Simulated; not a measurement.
A made-up structure of C3HS, doublet:

```
atom    x (Å)    y (Å)    z (Å)
  C1   0.7305  -1.5054   1.2281
  C2   0.3509  -0.5310   0.4946
  C3  -0.0611   0.5002  -0.2884
  S4  -1.4794   0.0893  -1.0194
  H5  -2.7309  -0.4344  -1.1142
```

It is relaxed with PBE-D4/def2-SVP and then PBE0-D4/def2-TZVP. Atoms count as bonded within 1.22 times the sum of their covalent radii (H–H: 0.88 Å). The end point is not checked to be a true minimum.

**Question.** Does its bonding change? (A judgement: the text doesn't fix the answer.)

**Answer.** By the calculation: No: no bond forms or breaks.

Where it ends: The first stage lowers the energy by 3.07 eV in 11 steps. It ends as C₃HS ([C][C][C][SH]):
```xyz
5
angstrom
C 1.2720 -1.1443 1.3597
C 0.3098 -0.7317 0.5863
C -0.6856 -0.4099 -0.1399
S -1.4621 0.5472 -1.2031
H -2.6242 -0.1426 -1.3021
```

Labels in which every atom is bracketed show which atoms are joined, not bond orders.

For scale, one of the runs: PBE0-D4/def2-TZVP relaxation, 136 basis functions, launched by `dft run in.yaml --threads 2 --pin off --events-out ev --progress --plain --max-ram 4352MiB`. Hardware: 2 CPU threads of an Arm Neoverse V1, shared host. Wall time about 60 s.
